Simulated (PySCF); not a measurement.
Isomers of C5H7N, mass 81.058 u with the commonest isotopes. The calculation used PBE0-D3(BJ)/def2-SVP geometry optimisation, gas phase in PySCF 2.14.0. One conformer each, none proved a minimum here; rigid rotors.

**Question.** Order these by radius of gyration √(Σ m r²/M), largest first.
A. `[H]/[N:6]=[CH:5]/[CH:4]=[CH:3]\[CH:2]=[CH2:1]` with C1–C2–C3–C4 180°, C3–C4–C5–N6 180°
B. `[H]/[N:6]=[CH:5]/[C:3](=[C:2]=[CH2:1])[CH3:4]` with C2–C3–C5–N6 180°
C. `[CH2:1]=[CH:2][C:3](=[CH2:4])[N:5]=[CH2:6]` with C1–C2–C3–C4 -176°, C2–C3–N5–C6 130°
D. `[CH3:1]/[CH:2]=[CH:3]/[CH2:4][C:5]#[N:6]` with C2–C3–C4–C5 -121°
E. `[H]/[N:6]=[CH:5]/[C:3]([CH:2]=[CH2:1])=[CH2:4]` with C1–C2–C3–C4 176°, C2–C3–C5–N6 172°
F. `[CH2:1]=[CH:2][C:3](=[NH:4])[CH:5]=[CH2:6]` with C1–C2–C3–N4 -24°, C2–C3–C5–C6 177°

**Answer.** D (2.140 Å), A (2.084 Å), B (1.871 Å), F (1.845 Å), E (1.808 Å), C (1.735 Å).

**Question.** Order these by dipole moment, smallest first.
A. `[CH2:1]=[CH:2][C:3](=[CH2:4])[N:5]=[CH2:6]` with C1–C2–C3–C4 -176°, C2–C3–N5–C6 130°
B. `[H]/[N:6]=[CH:5]/[CH:4]=[CH:3]\[CH:2]=[CH2:1]` with C1–C2–C3–C4 180°, C3–C4–C5–N6 180°
C. `[CH3:1]/[CH:2]=[CH:3]/[CH2:4][C:5]#[N:6]` with C2–C3–C4–C5 -121°
D. `[CH2:1]=[CH:2][C:3](=[NH:4])[CH:5]=[CH2:6]` with C1–C2–C3–N4 -24°, C2–C3–C5–C6 177°
E. `[H]/[N:6]=[CH:5]/[C:3](=[C:2]=[CH2:1])[CH3:4]` with C2–C3–C5–N6 180°
F. `[H]/[N:6]=[CH:5]/[C:3]([CH:2]=[CH2:1])=[CH2:4]` with C1–C2–C3–C4 176°, C2–C3–C5–N6 172°

**Answer.** A (1.31 D), F (1.46 D), E (1.71 D), D (1.95 D), B (2.26 D), C (4.20 D).

**Question.** Order these by rotational constant A, largest first.
A. `[CH2:1]=[CH:2][C:3](=[NH:4])[CH:5]=[CH2:6]` with C1–C2–C3–N4 -24°, C2–C3–C5–C6 177°
B. `[H]/[N:6]=[CH:5]/[C:3](=[C:2]=[CH2:1])[CH3:4]` with C2–C3–C5–N6 180°
C. `[H]/[N:6]=[CH:5]/[C:3]([CH:2]=[CH2:1])=[CH2:4]` with C1–C2–C3–C4 176°, C2–C3–C5–N6 172°
D. `[CH3:1]/[CH:2]=[CH:3]/[CH2:4][C:5]#[N:6]` with C2–C3–C4–C5 -121°
E. `[H]/[N:6]=[CH:5]/[CH:4]=[CH:3]\[CH:2]=[CH2:1]` with C1–C2–C3–C4 180°, C3–C4–C5–N6 180°
F. `[CH2:1]=[CH:2][C:3](=[CH2:4])[N:5]=[CH2:6]` with C1–C2–C3–C4 -176°, C2–C3–N5–C6 130°

**Answer.** E (15177 MHz), D (12844 MHz), A (9559 MHz), B (7129 MHz), C (6312 MHz), F (5668 MHz).

```json
{"SMILES": "[H]/N=C/C(C)=C=C", "point group": "Cs", "Ia (u·Å²)": "70.89", "Ib (u·Å²)": "216.28", "Ic (u·Å²)": "280.51", "κ": "-0.80", "μa (D)": "1.27", "μb (D)": "1.15", "μc (D)": "0.00"}
{"SMILES": "C/C=C/CC#N", "point group": "C1", "Ia (u·Å²)": "39.35", "Ib (u·Å²)": "342.10", "Ic (u·Å²)": "360.91", "κ": "-0.99", "μa (D)": "3.62", "μb (D)": "2.12", "μc (D)": "0.10"}
{"SMILES": "C=CC(=N)C=C", "point group": "C1", "Ia (u·Å²)": "52.87", "Ib (u·Å²)": "224.67", "Ic (u·Å²)": "274.24", "κ": "-0.89", "μa (D)": "1.32", "μb (D)": "1.43", "μc (D)": "0.07"}
{"SMILES": "[H]/N=C/C=C\\C=C", "point group": "Cs", "Ia (u·Å²)": "33.30", "Ib (u·Å²)": "318.84", "Ic (u·Å²)": "352.14", "κ": "-0.98", "μa (D)": "1.82", "μb (D)": "1.33", "μc (D)": "0.01"}
{"SMILES": "C=CC(=C)N=C", "point group": "C1", "Ia (u·Å²)": "89.17", "Ib (u·Å²)": "159.49", "Ic (u·Å²)": "239.13", "κ": "-0.41", "μa (D)": "0.76", "μb (D)": "0.20", "μc (D)": "1.05"}
{"SMILES": "[H]/N=C/C(=C)C=C", "point group": "–", "Ia (u·Å²)": "80.07", "Ib (u·Å²)": "185.06", "Ic (u·Å²)": "264.69", "κ": "-0.63", "μa (D)": "1.11", "μb (D)": "0.90", "μc (D)": "0.28"}
```

Run times: 6 timed runs behind this (PBE0-D3(BJ)/def2-SVP geometry optimisation; inputs of 13 atoms) took 18 s to 2.8 min of wall time each (median 54 s), on one thread of various Arm Neoverse and Intel Xeon processors (where recorded). Some hosts were shared, so the times are rough.
